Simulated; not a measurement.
Input (CCSD(T)/aug-cc-pVDZ):

Input:
```yaml
crystal:
  periodic: [false, false, false]
  atoms:
    - {symbol: N, position_ang: [0.00000000, 0.00000000, -0.00000000]}
    - {symbol: H, position_ang: [-0.66921757, -0.87421575, 0.00485129]}
    - {symbol: H, position_ang: [-0.42113606, 1.01593440, 0.05148382]}
    - {symbol: H, position_ang: [1.09035363, -0.14171865, -0.05633511]}
basis:
  gaussian:
    orbitals: aug-cc-pVDZ
magnetization: {spin_polarized: true, initial_magnetization: 2}
correlation: {method: ccsd_t, electrons: outside_noble_gas}
output: {forces: true}
```

Output:

```
WARN dft: RAYON_NUM_THREADS=1 ignored (pool sized by the plan → 1); use --threads N
Functional definition: HF
integrals: 0.03 GiB planned
479 factors; integrals over basis functions are off by at most 1.0e-3 eV
mean field: 0.08 GiB planned
mean field evaluation 1: about -1524.0001 eV, gradient 9.8e0 eV
mean field evaluation 2: about -1524.0001 eV, gradient 9.7e0 eV
mean field evaluation 4: about -1524.7829 eV, gradient 1.3e0 eV
mean field evaluation 8: about -1524.8112 eV, gradient 2.0e-3 eV
mean field evaluation 16: about -1524.8108 eV, gradient 1.4e-1 eV
mean field evaluation 32: about -1523.0257 eV, gradient 2.2e-2 eV
mean field evaluation 64: about -1523.0251 eV, gradient 2.8e-1 eV
mean field evaluation 96: about -1523.0263 eV, gradient 2.6e-2 eV
mean field -1524.81123241 eV, -56.0357792369 hartree, gradient 2.0e-6 eV, S^2 2.008597; 5 other end points of the search recorded, 0 dependent functions left out
determinant -1524.81123241 eV, -56.0357792369 hartree, with singles and doubles -1529.96450218 eV, -56.2251584078 hartree
determinant -1523.02748731 eV, -55.9702278136 hartree, with singles and doubles -1527.96271943 eV, -56.1515942487 hartree
determinant -1523.02576586 eV, -55.9701645514 hartree, with singles and doubles -1527.95758475 eV, -56.1514055526 hartree
determinant -1521.85769964 eV, -55.9272389094 hartree, with singles and doubles -1526.74474500 eV, -56.1068345140 hartree
1 core orbitals not correlated
reference -1524.81123241 eV, -56.0357792369 hartree; 5, 3 occupied and 44, 46 virtual orbitals, 479 factors
densities: 0.18 GiB planned
second order -4.56158050 eV of doubles, -0.00000000 eV of singles
coupled cluster: 0.15 GiB planned
cycle   1  -5.13817684 eV  change   -2.4e-1 eV  update   2.6e-2
cycle   2  -5.15509769 eV  change   -1.7e-2 eV  update   9.3e-3
cycle   3  -5.15752911 eV  change   -2.4e-3 eV  update   3.3e-3
cycle   4  -5.15828719 eV  change   -7.6e-4 eV  update   1.0e-3
cycle   5  -5.15831198 eV  change   -2.5e-5 eV  update   3.2e-4
cycle   6  -5.15834620 eV  change   -3.4e-5 eV  update   9.8e-5
cycle   7  -5.15834619 eV  change    7.5e-9 eV  update   2.4e-5
cycle   8  -5.15834172 eV  change    4.5e-6 eV  update   6.4e-6
cycle   9  -5.15833959 eV  change    2.1e-6 eV  update   2.1e-6
cycle  10  -5.15833869 eV  change    9.0e-7 eV  update   9.0e-7
cycle  11  -5.15833832 eV  change    3.7e-7 eV  update   4.1e-7
perturbative correction -0.13849396 eV, -0.0050895592 hartree
the calculation of the forces begins
Total energy: -1530.10806469 eV, -56.2304342330 hartree
Atom 0 at     0.000000     0.000000    -0.000000 Å, force     0.000000     0.000000    -0.000000 eV/Å
Atom 1 at    -0.669218    -0.874216     0.004851 Å, force     0.353353     0.461594    -0.002562 eV/Å
Atom 2 at    -0.421136     1.015934     0.051484 Å, force     0.222364    -0.536423    -0.027184 eV/Å
Atom 3 at     1.090354    -0.141719    -0.056335 Å, force    -0.575717     0.074829     0.029745 eV/Å
Dipole moment:    -0.000000    -0.000000     0.000000 e Å
```
